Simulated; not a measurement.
# C2H7B (SMILES BCC): SVWN5/cc-pVDZ

Aim: the energy change on altering one bond length of C2H7B at SVWN5/cc-pVDZ, from 2 runs. 

Program for the calculation: unnamed code.

47 further runs of the same task are left out: 47 set aside as unsound or not needed. Runs told in other sessions of the task aren't counted.

### Step 1. The structure to begin with

C2H7B has 10 atoms, charge 0, and is taken as a singlet. SMILES: `BCC`. Geometry: relaxed at PBE0-D4/def2-TZVP.

Bond lengths: B1–C2 1.551 Å, C2–C3 1.522 Å, B1–H4 1.200 Å, B1–H5 1.199 Å, C2–H6 1.102 Å, C2–H7 1.102 Å, C3–H8 1.093 Å, C3–H9 1.093 Å, C3–H10 1.093 Å. Some angles: B1–C2–C3 118.3°, B1–C2–H6 106.6°, B1–C2–H7 106.4°, C3–C2–H6 111.1°, C3–C2–H7 111.1°, C2–B1–H4 122.2°, C2–B1–H5 119.5°, C2–C3–H8 112.2°, C2–C3–H9 111.1°, C2–C3–H10 111.1°.

### Step 2. A single-point energy at SVWN5/cc-pVDZ

Input file molecule.yaml:

```yaml
crystal:
  periodic: [false, false, false]
  atoms:
    - {symbol: B, position_ang: [-0.923200, 0.854800, -0.729500]}
    - {symbol: C, position_ang: [0.421700, 0.293700, -0.199000]}
    - {symbol: C, position_ang: [0.384700, -0.913600, 0.727600]}
    - {symbol: H, position_ang: [-1.979600, 0.366600, -0.436300]}
    - {symbol: H, position_ang: [-0.919600, 1.807100, -1.458300]}
    - {symbol: H, position_ang: [0.950700, 1.138100, 0.271400]}
    - {symbol: H, position_ang: [1.046800, 0.094100, -1.084500]}
    - {symbol: H, position_ang: [1.384300, -1.226700, 1.039300]}
    - {symbol: H, position_ang: [-0.190300, -0.697600, 1.631400]}
    - {symbol: H, position_ang: [-0.092300, -1.767800, 0.240900]}
basis:
  gaussian: {orbitals: cc-pVDZ}
output: {orbitals: {seedname: orbitals}}
total_charge: 0
hamiltonian: {xc: {name: SVWN5}}
accuracy: high
```

Started as:

```sh
$ dft run molecule.yaml --threads 1 --pin off --max-ram 2610MiB --events-out events.jsonl --progress --plain --runs-dir runs
```

Output:

```text
Warning: RAYON_NUM_THREADS=1 ignored (pool sized by the plan → 1); use --threads N
Functional definition: SVWN5
  name "SVWN5"
  exchange = slater_x
  correlation = vwn5_c
1881 factors; integrals over basis functions are off by at most 3.1e-9 eV
mean field evaluation 1: about -2824.5524 eV, gradient 6.1e1 eV
mean field evaluation 2: about -2810.9262 eV, gradient 9.2e1 eV
mean field evaluation 4: about -2834.2998 eV, gradient 2.9e0 eV
mean field evaluation 8: about -2834.3254 eV, gradient 7.4e-2 eV
mean field evaluation 16: about -2834.3254 eV, gradient 1.4e-6 eV
mean field -2834.32538119 eV, -104.1595365840 hartree, gradient 7.7e-9 eV, S^2 0.000000; 0 other end points of the search recorded, 0 dependent functions left out
reference -2834.32538451 eV, -104.1595367060 hartree; 12, 12 occupied and 65, 65 virtual orbitals, 1881 factors
Total energy: -2834.32538451 eV, -104.1595367060 hartree
```

It took 3.3 s on 1 thread of Arm Neoverse V1, shared host; peak memory 0.19 GiB.

### Step 3. The distorted shape at the same level

Input file job.yaml:

```yaml
crystal:
  periodic: [false, false, false]
  atoms:
    - {symbol: B, position_ang: [-1.016991, 0.884748, -0.596639]}
    - {symbol: C, position_ang: [0.327909, 0.323648, -0.066139]}
    - {symbol: C, position_ang: [0.290909, -0.883652, 0.860461]}
    - {symbol: H, position_ang: [-2.073391, 0.396548, -0.303439]}
    - {symbol: H, position_ang: [-1.013391, 1.837048, -1.325439]}
    - {symbol: H, position_ang: [0.856909, 1.168048, 0.404261]}
    - {symbol: H, position_ang: [1.046800, 0.094100, -1.084500]}
    - {symbol: H, position_ang: [1.290509, -1.196752, 1.172161]}
    - {symbol: H, position_ang: [-0.284091, -0.667652, 1.764261]}
    - {symbol: H, position_ang: [-0.186091, -1.737852, 0.373761]}
basis:
  gaussian:
    orbitals: cc-pVDZ
hamiltonian:
  xc: {name: SVWN5}
accuracy: high
output: {orbitals: {seedname: orbitals}}
```

Started as:

```sh
$ dft run job.yaml --threads 1 --pin off --max-ram 2610MiB --events-out events.jsonl --progress --plain --runs-dir runs
```

Output:

```text
Warning: RAYON_NUM_THREADS=1 ignored (pool sized by the plan → 1); use --threads N
[... 4 set-up lines as earlier in the session ...]
1888 factors; integrals over basis functions are off by at most 3.3e-9 eV
mean field evaluation 1: about -2824.3282 eV, gradient 6.0e1 eV
mean field evaluation 2: about -2809.3265 eV, gradient 9.3e1 eV
mean field evaluation 4: about -2834.0597 eV, gradient 3.5e0 eV
mean field evaluation 8: about -2834.0924 eV, gradient 6.9e-2 eV
mean field evaluation 16: about -2834.0924 eV, gradient 2.8e-6 eV
mean field -2834.09239508 eV, -104.1509745024 hartree, gradient 1.1e-8 eV, S^2 0.000000; 0 other end points of the search recorded, 0 dependent functions left out
reference -2834.09239844 eV, -104.1509746259 hartree; 12, 12 occupied and 65, 65 virtual orbitals, 1888 factors
Total energy: -2834.09239844 eV, -104.1509746259 hartree
```

It took 3.3 s on 1 thread of Arm Neoverse V1, shared host; peak memory 0.19 GiB.

### Step 4. Summary of results

At SVWN5/cc-pVDZ:

```
                                                         quantity          value
                                        first shape: total energy  -104.15954 Eh
                                         first shape: HOMO energy       -7.33 eV
                                         first shape: LUMO energy       -2.43 eV
                                       first shape: HOMO–LUMO gap        4.90 eV
                                    distorted shape: total energy  -104.15097 Eh
                                     distorted shape: HOMO energy       -7.30 eV
                                     distorted shape: LUMO energy       -2.45 eV
                                   distorted shape: HOMO–LUMO gap        4.85 eV
energy change with the C2–H7 bond stretched from 1.102 to 1.267 Å       0.233 eV
```

With the C2–H7 bond stretched from 1.102 to 1.267 Å the energy rises by 0.23 eV (22.5 kJ/mol). The first shape isn't relaxed at this level, so the change isn't measured from a minimum.
